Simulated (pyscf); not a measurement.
## Routes from `[OH][In]([OH])[OH]` + `[SH2]`

Candidate steps break at most two bonds and form at most two. Each was searched with GFN2-xTB (tblite) first. PySCF, gas phase, ωB97X-D3(BJ)/def2-SVP geometries. Energies: ωB97M-D3(BJ)/def2-TZVP, kJ/mol, from the separated reactants, singlet surface; ΔG‡ with ideal gas, 1 atm, RRHO with modes under 100 cm⁻¹ raised to 100, one conformer, R ln 2 for chiral ones without a mode under 150 cm⁻¹.

```csv
products,type,ΔE‡,ΔE,ΔG‡ 298 K,ΔG‡ 900 K,ν‡ (cm⁻¹)
HO–In(OH)–SH + H₂O,four-centre exchange,-33.6,-68.3,13.0,107.7,460i
HO–In(OH)–O–SH + H₂,four-centre exchange,339.0,+150.3,379.5,478.7,1062i
```

Row 1: On the reactant side the descent ends in an adduct with a In–S contact, 70.1 kJ/mol under the separated species and 16.5 kJ/mol under the saddle at ωB97X-D3(BJ)/def2-TZVP. On the product side the descent ends in an adduct with a In–O contact (not fully relaxed), 74.5 kJ/mol under the separated species and 102.6 kJ/mol under the saddle at ωB97X-D3(BJ)/def2-TZVP. Row 2: On the reactant side the descent ends in an adduct with a In–S contact (not fully relaxed), 67.4 kJ/mol under the separated species and 397.2 kJ/mol under the saddle at ωB97X-D3(BJ)/def2-TZVP. On the product side the descent ends in an adduct with a In–S contact (not fully relaxed), 5.3 kJ/mol under the separated species and 200.8 kJ/mol under the saddle at ωB97X-D3(BJ)/def2-TZVP. 

Plain bond fissions and candidates not yet searched are not listed, and one of them may be faster. Each barrier is that of the saddle found; lower ones may exist. Elements past Kr carry the def2 core potentials, without spin-orbit coupling.
